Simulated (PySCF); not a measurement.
# BSiH4 (SMILES [BH][SiH3]): levels of theory compared

Wanted: a comparison of 6 runs (U-r2SCAN/STO-6G, UB2PLYP/STO-6G, UPBE0/STO-6G, USVWN5/STO-6G, UCISD/STO-6G, FCI/STO-6G) of BSiH4. Input form: a Python script.

Program for the calculation: PySCF 2.14.0.

## Step 1: The molecule

BSiH4: 6 atoms, total charge 0, spin state doublet. As SMILES, `[BH][SiH3]`. The Si2–H5 distance was set to 3.247 Å, away from the relaxed value. At this shape the atoms don't form one bonded unit as the SMILES string has it.

Bond lengths: B1–Si2 1.908 Å, B1–H3 1.158 Å, Si2–H4 1.483 Å, Si2–H6 1.476 Å. Angles: B1–Si2–H4 119.8°, B1–Si2–H6 111.7°, Si2–B1–H3 148.3°, H4–Si2–H6 103.4°.

## Step 2: The energy at U-r2SCAN/STO-6G (run 1)

File input.py:

```python
from pyscf import gto, dft

mol = gto.M(
    atom='''
B      0.273634    -3.211179     3.731281
Si    -2.007700    -0.927483     2.125524
H      0.780799    -5.273211     4.256927
H     -4.356157    -1.904132     0.950341
H      0.742077     2.083839    -2.458269
H     -2.932116     1.019369     3.895574
''',
    verbose=3,
    basis='sto-6g',
    unit='bohr',
    charge=0,
    spin=1,
    max_memory=1860,
)

ks = dft.UKS(mol)
ks.xc = 'r2scan'
ks.grids.level = 5
ks.conv_tol = 1e-10
ks.kernel()
if not ks.converged:
    ks = ks.newton().run(ks.mo_coeff, ks.mo_occ)

etot = ks.e_tot
print('E = %.10f Eh' % etot)
```

On the command line:

```sh
$ OMP_NUM_THREADS=1 python input.py
```

The program printed:

```text
WARN: HOMO -0.138420740785362 >= LUMO -0.138420740785363

converged SCF energy = -315.280750868981  <S^2> = 1.7103733  2S+1 = 2.8002667
E = -315.2807508690 Eh
```

Wall time 13 s (1 thread of Arm Neoverse V1, shared host); peak memory 0.21 GiB.

## Step 3: The energy at UB2PLYP/STO-6G (run 2)

File run.py:

```python
from pyscf import gto, dft, mp

mol = gto.Mole()
mol.atom = '''
B      0.273634    -3.211179     3.731281
Si    -2.007700    -0.927483     2.125524
H      0.780799    -5.273211     4.256927
H     -4.356157    -1.904132     0.950341
H      0.742077     2.083839    -2.458269
H     -2.932116     1.019369     3.895574
'''
mol.max_memory = 1860
mol.basis = 'sto-6g'
mol.verbose = 3
mol.unit = 'bohr'
mol.spin = 1
mol.build()

mf = dft.UKS(mol)
mf.xc = '0.53*HF + 0.47*B88, 0.73*LYP'
mf.conv_tol = 1e-10
mf.grids.level = 5
mf.kernel()
if not mf.converged:
    mf = mf.newton().run(mf.mo_coeff, mf.mo_occ)

pt = mp.MP2(mf, frozen=6).run()
e_final = mf.e_tot + 0.27 * pt.e_corr
print('PT2 part  %.8f' % (0.27 * pt.e_corr))
print(f'total energy: {e_final:.8f} hartree')
```

On the command line:

```sh
$ OMP_NUM_THREADS=1 python run.py
```

The program printed:

```text
WARN: HOMO -0.0913988845579667 >= LUMO -0.0913988845579665

converged SCF energy = -315.069979548999  <S^2> = 1.0702858  2S+1 = 2.2980738
E(UMP2) = -315.208264215231  E_corr = -0.138284666232485
E(SCS-UMP2) = -315.222371663357  E_corr = -0.152392114358383
PT2 part  -0.03733686
total energy: -315.10731641 hartree
```

It took 12 s on 1 thread of Arm Neoverse V1, shared host; peak memory 0.2 GiB.

## Step 4: A single-point energy at UPBE0/STO-6G (run 3)

File input.py:

```python
from pyscf import gto, dft

mol = gto.M(
    atom='''
B        0.144801      -1.699283       1.974509
Si      -1.062429      -0.490803       1.124779
H        0.413181      -2.790463       2.252669
H       -2.305179      -1.007623       0.502899
H        0.392690       1.102720      -1.300860
H       -1.551609       0.539427       2.061449
''',
    basis='sto-6g',
    spin=1,
    verbose=3,
    max_memory=1860,
)

mf = dft.UKS(mol)
mf.xc = 'pbe0'
mf.conv_tol = 1e-10
mf.grids.level = 5
mf.kernel()
if not mf.converged:
    mf = mf.newton().run(mf.mo_coeff, mf.mo_occ)

etot = mf.e_tot
print('E(%s) = %.9f' % ('PBE0', etot))
```

On the command line:

```sh
$ OMP_NUM_THREADS=1 python input.py
```

The program printed:

```text
converged SCF energy = -315.151167474923  <S^2> = 1.728816  2S+1 = 2.8134079
E(PBE0) = -315.151167475
```

Wall time 9 s (1 thread of Arm Neoverse V1, shared host); peak memory 0.2 GiB.

Runs 4 to 5 aren't shown in full; the table further down has their settings and results.

## Step 5: A single-point energy at FCI/STO-6G (run 6)

File input.py:

```python
from pyscf import gto, scf, mcscf

mol = gto.Mole()
mol.atom = [
    ('B', (0.144801, -1.699283, 1.974509)),
    ('Si', (-1.062429, -0.490803, 1.124779)),
    ('H', (0.413181, -2.790463, 2.252669)),
    ('H', (-2.305179, -1.007623, 0.502899)),
    ('H', (0.392690, 1.102720, -1.300860)),
    ('H', (-1.551609, 0.539427, 2.061449)),
]
mol.verbose = 4
mol.spin = 1
mol.charge = 0
mol.basis = 'sto-6g'
mol.max_memory = 1860
mol.build()

mf = scf.ROHF(mol)
mf.conv_tol = 1e-10
mf.kernel()
if not mf.converged:
    mf = mf.newton().run(mf.mo_coeff, mf.mo_occ)

cas = mcscf.CASCI(mf, mf.mo_coeff.shape[-1] - 6, (mol.nelec[0] - 6, mol.nelec[1] - 6))  # full CI above the frozen core
cas.fix_spin_(ss=0.75)
cas.kernel()
e_tot = cas.e_tot
print('Final energy', e_tot)
```

On the command line:

```sh
$ OMP_NUM_THREADS=1 python input.py
```

The program printed:

```text
PySCF version 2.14.0

[... 82 lines left out ...]
converged SCF energy = -314.50825716596
[... 1 line left out ...]
******** <class 'pyscf.mcscf.casci.CASCI'> ********
CAS (6e+5e, 12o), ncore = 6, nvir = 0
natorb = False
canonicalization = True
sorting_mo_energy = False
******** <class 'pyscf.fci.addons.SpinPenaltyFCISolver'> ********
max. cycles = 200
conv_tol = 1e-08
davidson only = True
linear dependence = 1e-12
level shift = 0.001
max iter space = 12
nroots = 1
pspace_size = 400
spin = None
Density matrix diagonal elements [1.97214522 1.97340425 1.95763373 1.95947067 1.6924437  0.99875754
 0.20245278 0.13730599 0.03734476 0.02651861 0.02501312 0.01750963]
CASCI converged
CASCI E = -314.662817500212  E(CI) = -19.7007386554640  S^2 = 0.7500000
Final energy -314.6628175002124
```

Wall time 91 s (1 thread of Arm Neoverse V1, shared host); peak memory 0.28 GiB.

## Step 6: Overview of the runs

| run | level | frozen core orbitals | integration grid | energy (Eh) | dipole moment (D) of the reference | HOMO energy (eV) | LUMO energy (eV) | wall time |
| --- | --- | --- | --- | --- | --- | --- | --- | --- |
| 1 | U-r2SCAN/STO-6G | – | 5 | -315.280751 | 1.05 | -1.57 | -0.35 | 13 s |
| 2 | UB2PLYP/STO-6G | 6 | 5 | -315.107316 | 0.88 | -3.21 | 2.10 | 12 s |
| 3 | UPBE0/STO-6G | – | 5 | -315.151167 | 1.08 | -2.51 | 0.39 | 9 s |
| 4 | USVWN5/STO-6G | – | 5 | -313.765397 | 0.44 | -1.65 | -0.95 | 6 s |
| 5 | UCISD/STO-6G | 6 | – | -314.644324 | 0.82 | -6.44 | 5.17 | 1.1 s |
| 6 | FCI/STO-6G | 6 | – | -314.662818 | 1.47 | – | – | 91 s |

## Step 7: What came out

| quantity | value |
| --- | --- |
| run 6: total energy | -314.66282 Eh |
| run 6: dipole moment (Hartree–Fock density) | 1.47 D |
| run 6: correlation energy (6 core orbitals frozen) | -154.6 mEh |

**Reading.** Against full CI in this basis: UCISD +18.5 mEh. Among the runs that give it from their own density at one geometry, the dipole moment runs from 0.44 D (USVWN5/STO-6G) to 1.08 D (UPBE0/STO-6G). Totals of different functionals can't be ranked against each other. In runs 1, 2, 3, 4, 5, 6 the basis is minimal, so dipoles, gaps and forces are rough. Spin contamination of the reference: run 5 ⟨S²⟩ = 1.74, run 3 ⟨S²⟩ = 1.73, run 1 ⟨S²⟩ = 1.71, run 2 ⟨S²⟩ = 1.07, run 4 ⟨S²⟩ = 0.99. Values this far off mean a mixture of spin states, so those rows aren't the state named. All runs together took 2.2 min, the longest 91 s.
